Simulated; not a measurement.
**B2H4N: composite energy at a relaxed geometry from a Python script**

Aim: a composite energy at a relaxed geometry, for B2H4N, run from a script.

Computed with an electronic-structure code, driven from Python. The levels of theory stand in the script.

## 1. Starting point

Bond lengths: B1–N2 1.473 Å, N2–B3 1.494 Å, B1–H4 1.154 Å, B1–H5 1.220 Å, B3–H6 1.204 Å, B3–H7 1.220 Å. Angles: B1–N2–B3 106.7°, N2–B1–H4 121.1°, N2–B1–H5 121.0°, H4–B1–H5 111.0°, N2–B3–H6 121.0°, N2–B3–H7 121.3°, H6–B3–H7 114.1°.

The script holds or builds the structure itself.

## 2. The script

File run_composite.py:

```python
import itertools

import dft as az
from ase.data import atomic_numbers, covalent_radii
import numpy as np

mol = (
    az.Crystal.molecule()
    .atom("B", [-0.8622, 0.0442, -0.7344])
    .atom("N", [-0.4247, -0.7955, 0.3945])
    .atom("B", [0.9293, -0.3054, 0.7936])
    .atom("H", [-1.6256, -0.3466, -1.5065])
    .atom("H", [-0.9364, 1.2568, -0.6227])
    .atom("H", [1.057, 0.6752, 1.4803])
    .atom("H", [1.9239, -0.5966, 0.1495])
)

setup = mol.calculation()
setup = setup.basis(gaussian="def2-SVP").functional("B3LYP")
setup = setup.spin("collinear", total=1)
symbols = [site.symbol for site in mol.cartesian_sites]
start = np.array([site.position_ang for site in mol.cartesian_sites], dtype=float)
summary = setup.relax(force_tolerance=0.01, max_steps=100).run().report
end = np.array(summary["positions_ang"])
radius = [covalent_radii[atomic_numbers[s]] for s in symbols]
span = lambda where, i, j: np.linalg.norm(where[i] - where[j])
bonded = [(i, j) for i, j in itertools.combinations(range(len(symbols)), 2) if min(span(start, i, j), span(end, i, j)) < 1.2 * (radius[i] + radius[j])]
print("pair        before    after (A)")
for i, j in bonded:
    print(f"{symbols[i]}{i}-{symbols[j]}{j}".ljust(10), f"{span(start, i, j):8.4f} {span(end, i, j):8.4f}")

minimum = az.Crystal.molecule()
for symbol, place in zip(symbols, end):
    minimum = minimum.atom(symbol, place.tolist())
at_minimum = minimum.calculation().spin("collinear", total=1)
level = lambda method, basis: at_minimum.basis(gaussian=basis).correlation(method).run().report
small, large, cluster = level("mp2", "cc-pVDZ"), level("mp2", "cc-pVTZ"), level("ccsd_t", "cc-pVDZ")
corr = lambda each: (each["free_energy_ev"] - each["reference_energy_ev"]) / 27.211386246
mp2_limit = (27 * corr(large) - 8 * corr(small)) / 19
pieces = {"HF / cc-pVTZ": large["reference_energy_ev"] / 27.211386246, "MP2 correlation, DZ-TZ limit": mp2_limit, "CCSD(T) - MP2 / cc-pVDZ": corr(cluster) - corr(small)}
for name, value in pieces.items():
    print(f"{name:32s} {value:14.6f} Ha")
print(f"{'sum':32s} {sum(pieces.values()):14.6f} Ha")
print("T1 diagnostic", round(cluster["correlation"]["coupled_cluster"]["t1_diagnostic"], 4))
```

## 3. The calls as engine input

The package turns the script's settings into the engine's input (first run):

```yaml
crystal:
  periodic: [false, false, false]
  atoms:
    - { symbol: B, position_ang: [-0.8622, 0.0442, -0.7344] }
    - { symbol: "N", position_ang: [-0.4247, -0.7955, 0.3945] }
    - { symbol: B, position_ang: [0.9293, -0.3054, 0.7936] }
    - { symbol: H, position_ang: [-1.6256, -0.3466, -1.5065] }
    - { symbol: H, position_ang: [-0.9364, 1.2568, -0.6227] }
    - { symbol: H, position_ang: [1.057, 0.6752, 1.4803] }
    - { symbol: H, position_ang: [1.9239, -0.5966, 0.1495] }
basis:
  gaussian:
    orbitals: def2-SVP
hamiltonian:
  xc: b3lyp
magnetization:
  spin_polarized: true
  initial_magnetization: 1.0
relax:
  f_tol: 0.01
  max_steps: 100
```

## 4. Launch

Launch:

```console
> python run_composite.py
```

What it wrote:

```text
pair        before    after (A)
B0-N1        1.4734   1.3686
B0-H3        1.1540   1.2150
B0-H4        1.2200   1.2150
N1-B2        1.4943   1.3686
B2-H5        1.2039   1.2150
B2-H6        1.2202   1.2150
HF / cc-pVTZ                        -106.185488 Ha
MP2 correlation, DZ-TZ limit          -0.401734 Ha
CCSD(T) - MP2 / cc-pVDZ               -0.055729 Ha
sum                                 -106.642951 Ha
T1 diagnostic 0.0242
```

It took 31 s on 1 thread of Arm Neoverse V2, shared host; peak memory 0.33 GiB.

## 5. Path of the relaxation of run 0

Relaxation path:

```
step  energy from step 1 (eV)  largest force component (eV/Å)
   1                   0.0000                          3.2268
   2                  -0.6227                          2.4293
   3                  -0.9239                          1.0448
   4                  -1.0862                          0.8511
   5                  -1.2575                          0.5713
   6                  -1.3756                          0.2928
   7                  -1.4389                          0.1122
   8                  -1.4498                          0.0101
   9                  -1.4499                          0.0122
  10                  -1.4500                          0.0004
```

Step 1 is the start.

Before: Bond lengths: B1–N2 1.473 Å, N2–B3 1.494 Å, B1–H4 1.154 Å, B1–H5 1.220 Å, B3–H6 1.204 Å, B3–H7 1.220 Å. Angles: B1–N2–B3 106.7°, N2–B1–H4 121.1°, N2–B1–H5 121.0°, H4–B1–H5 111.0°, N2–B3–H6 121.0°, N2–B3–H7 121.3°, H6–B3–H7 114.1°.

After: Bond lengths: B1–N2 1.369 Å, N2–B3 1.369 Å, B1–H4 1.215 Å, B1–H5 1.215 Å, B3–H6 1.215 Å, B3–H7 1.215 Å. Angles: B1–N2–B3 179.9°, N2–B1–H4 120.3°, N2–B1–H5 120.3°, H4–B1–H5 119.4°, N2–B3–H6 120.3°, N2–B3–H7 120.3°, H6–B3–H7 119.4°.

Run 0 is this relaxation; the runs after it count from 1.

## 6. The engine's runs

From the records of these 3 runs:

```
run    basis  method  energy (eV)  <S²>  iterations in all  CPU time (s)
  1  cc-pVDZ     mp2   -2896.7925  0.77                 20          0.48
  2  cc-pVTZ     mp2   -2899.5654  0.77                 19           2.5
  3  cc-pVDZ  ccsd_t   -2898.3090  0.77                 68           5.3
```

## 7. Results

| quantity | value |
| --- | --- |
| T1 diagnostic | 0.0242 |
| composite energy | -106.642951 Ha |
| runs compared | 3 |

The dearest, run 3, took some 11 times as long as run 1. A T1 diagnostic under about 0.02 supports a single-reference treatment; this one lies above (open shells tolerate somewhat more). Run 0: After 9 moves the largest shift is 0.983 Å, of atom 2 (N). So large a move can change the bonding: the results belong to the relaxed structure. The sum leaves out core correlation, relativity, the Hartree-Fock basis error and zero-point energy; a DZ-TZ extrapolation is rough. The species is open-shell (spin multiplicity 2). b3lyp holds the VWN-RPA fit, as in Gaussian; the form of ORCA and Turbomole is b3lyp5. Inner cores stay frozen, so this is valence correlation.
